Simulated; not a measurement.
## Nudged elastic band run: CH5BO

The input (input.yaml):

```yaml
crystal:
  periodic: [false, false, false]
  atoms:
    - { symbol: C, position_ang: [-0.621523, 0.709582, -0.325342] }
    - { symbol: B, position_ang: [0.509675, -0.242863, 0.18141] }
    - { symbol: O, position_ang: [0.239389, -1.562529, 0.354814] }
    - { symbol: H, position_ang: [-1.579002, 0.196733, -0.501872] }
    - { symbol: H, position_ang: [-0.307284, 1.208963, -1.258815] }
    - { symbol: H, position_ang: [-0.783124, 1.52712, 0.399186] }
    - { symbol: H, position_ang: [1.631558, 0.168343, 0.425624] }
    - { symbol: H, position_ang: [1.002611, -2.062549, 0.669196] }
basis:
  gaussian: { orbitals: def2-SVP }
hamiltonian:
  xc: r2scan
  dispersion: d4
neb:
  order_check: false
  images: 5
  f_tol: 0.05
  max_iterations: 60
  final_atoms:
    - { symbol: C, position_ang: [-0.61176441, 0.73503191, -0.28419086] }
    - { symbol: B, position_ang: [0.46962838, -0.36562398, -0.03312444] }
    - { symbol: O, position_ang: [0.37598632, -1.15110395, 1.0709773] }
    - { symbol: H, position_ang: [-1.11974009, 0.54863988, -1.24712304] }
    - { symbol: H, position_ang: [-0.13477419, 1.7244312, -0.39575743] }
    - { symbol: H, position_ang: [-1.37126905, 0.79217588, 0.51009818] }
    - { symbol: H, position_ang: [1.39600011, -0.54107826, -0.80669393] }
    - { symbol: H, position_ang: [1.08823292, -1.79967269, 1.13001524] }
  initial_path:
    images:
      - { positions_ang: [[-0.621523, 0.709582, -0.325342], [0.509675, -0.242863, 0.18141], [0.239389, -1.562529, 0.354814], [-1.579002, 0.196733, -0.501872], [-0.307284, 1.208963, -1.258815], [-0.783124, 1.52712, 0.399186], [1.631558, 0.168343, 0.425624], [1.002611, -2.062549, 0.669196]] }
      - { positions_ang: [[-0.59550923, 0.68629701, -0.32192444], [0.55828645, -0.2130478, 0.18212758], [0.3035162, -1.46805753, 0.59727893], [-1.46063574, 0.14234117, -0.61962346], [-0.29036582, 1.30436155, -1.17354398], [-0.90019413, 1.39225968, 0.4536954], [1.67948875, 0.16006334, 0.22682125], [0.79771352, -2.06141744, 0.59936972]] }
      - { positions_ang: [[-0.56949545, 0.66301203, -0.31850688], [0.6068979, -0.18323259, 0.18284517], [0.3676434, -1.37358606, 0.83974385], [-1.34226948, 0.08794934, -0.73737492], [-0.27344764, 1.39976009, -1.08827297], [-1.01726426, 1.25739937, 0.50820479], [1.72741951, 0.15178369, 0.02801851], [0.59281603, -2.06028587, 0.52954345]] }
      - { positions_ang: [[-0.54348168, 0.63972704, -0.31508933], [0.65550935, -0.15341739, 0.18356275], [0.4317706, -1.27911459, 1.08220878], [-1.22390322, 0.03355751, -0.85512638], [-0.25652946, 1.49515864, -1.00300195], [-1.1343344, 1.12253905, 0.56271419], [1.77535026, 0.14350403, -0.17078424], [0.38791855, -2.05915431, 0.45971717]] }
      - { positions_ang: [[-0.56624259, 0.67149533, -0.30478984], [0.59354903, -0.22415292, 0.11133368], [0.41317584, -1.23644438, 1.07846495], [-1.18918217, 0.20525164, -0.98579193], [-0.21594437, 1.57158283, -0.80058711], [-1.21331262, 1.012418, 0.54517552], [1.64890021, -0.08469007, -0.38275414], [0.62135667, -1.97266043, 0.68314986]] }
      - { positions_ang: [[-0.5890035, 0.70326362, -0.29449035], [0.53158871, -0.29488845, 0.03910462], [0.39458108, -1.19377416, 1.07472112], [-1.15446113, 0.37694576, -1.11645749], [-0.17535928, 1.64800701, -0.59817227], [-1.29229083, 0.90229694, 0.52763685], [1.52245016, -0.31288417, -0.59472404], [0.8547948, -1.88616656, 0.90658255]] }
      - { positions_ang: [[-0.61176441, 0.73503191, -0.28419086], [0.46962838, -0.36562398, -0.03312444], [0.37598632, -1.15110395, 1.0709773], [-1.11974009, 0.54863988, -1.24712304], [-0.13477419, 1.7244312, -0.39575743], [-1.37126905, 0.79217588, 0.51009818], [1.39600011, -0.54107826, -0.80669393], [1.08823292, -1.79967269, 1.13001524]] }
```

Launched with:

```bash
$ dft run input.yaml --threads 1 --pin off --max-ram 2048MiB --backend cpu --events-out ev --progress --plain --runs-dir out
```

Output, in part (warnings, iteration lines, the closing report on the highest movable image, with atoms numbered from 0):

```
NEB end point (image 0): max|allowed force component| = 7.235e-4 eV/Å (the criterion of neb.relax_end_points is 1.000e-2)
NEB end point (image 6): max|allowed force component| = 3.477e-3 eV/Å (the criterion of neb.relax_end_points is 1.000e-2)
NEB iter   1: max|band force component| = 1.597e1 eV/Å  barrier→ = 1.9105 eV  barrier← = 1.9104 eV  Δτ_max = 0.2000 Å  (175 SCF iters)
NEB iter   2: max|band force component| = 1.637e0 eV/Å  barrier→ = 0.6691 eV  barrier← = 0.6690 eV  Δτ_max = 0.2000 Å  (165 SCF iters)
NEB iter   3: max|band force component| = 1.095e0 eV/Å  barrier→ = 0.4410 eV  barrier← = 0.4409 eV  Δτ_max = 0.1896 Å  (150 SCF iters)
NEB iter   4: max|band force component| = 1.305e0 eV/Å  barrier→ = 0.1745 eV  barrier← = 0.1744 eV  Δτ_max = 0.0948 Å  (146 SCF iters)
NEB iter   5: max|band force component| = 9.481e-1 eV/Å  barrier→ = 0.0751 eV  barrier← = 0.0750 eV  Δτ_max = 0.0985 Å  (136 SCF iters)
NEB iter   6: max|band force component| = 6.645e-1 eV/Å  barrier→ = 0.0396 eV  barrier← = 0.0395 eV  Δτ_max = 0.0334 Å  (137 SCF iters)
NEB iter   7: max|band force component| = 5.016e-1 eV/Å  barrier→ = 0.0363 eV  barrier← = 0.0362 eV  Δτ_max = 0.0192 Å  (127 SCF iters)
NEB iter   8: max|band force component| = 1.059e-1 eV/Å  barrier→ = 0.0351 eV  barrier← = 0.0350 eV  CI = image 3  Δτ_max = 0.0074 Å  (120 SCF iters)
NEB iter   9: max|band force component| = 4.083e-2 eV/Å  barrier→ = 0.0349 eV  barrier← = 0.0349 eV  CI = image 3  Δτ_max = 0.0000 Å  (250 SCF iters)
Total energy: -3838.11109200 eV, -141.0479810659 hartree
Atom 0 at    -0.586975     0.739494    -0.334070 Å, force    -0.000925    -0.008837    -0.005300 eV/Å
Atom 1 at     0.542376    -0.273046     0.060867 Å, force    -0.000786     0.004211     0.000308 eV/Å
Atom 2 at     0.180758    -1.395175     0.737431 Å, force     0.010866    -0.001305    -0.000680 eV/Å
Atom 3 at    -1.354765     0.230765    -0.943298 Å, force     0.003761     0.002399     0.000771 eV/Å
Atom 4 at    -0.229862     1.619206    -0.887399 Å, force    -0.001045     0.002615    -0.003154 eV/Å
Atom 5 at    -1.112194     1.088219     0.572386 Å, force    -0.000579     0.003452     0.005906 eV/Å
Atom 6 at     1.719863    -0.104048    -0.205613 Å, force    -0.002825     0.003367    -0.000458 eV/Å
Atom 7 at     0.933100    -1.962617     0.943898 Å, force    -0.008467    -0.005903     0.002606 eV/Å
Dipole moment:     0.161281    -0.130925     0.050451 e Å
```

The run converged. A vibrational analysis at the climbing image gives one clearly imaginary mode, 150i cm⁻¹: a first-order saddle point.

Final band (atoms are numbered from 1 in the order of the input):

```
image  path coordinate (Å)  energy (eV)  dihedral H6–C1–B2–O3 (°)
    0                 0.00        0.000                       122
    1                 0.44        0.007                       101
    2                 0.87        0.024                        80
    3                 1.31        0.035                        59
    4                 1.74        0.025                        38
    5                 2.17        0.008                        19
    6                 2.60        0.000                         2
```

Run time: 92 s on 1 thread of Intel(R) Xeon(R) Processor @ 2.70GHz, with other jobs on the host, peak memory 0.13 GiB.
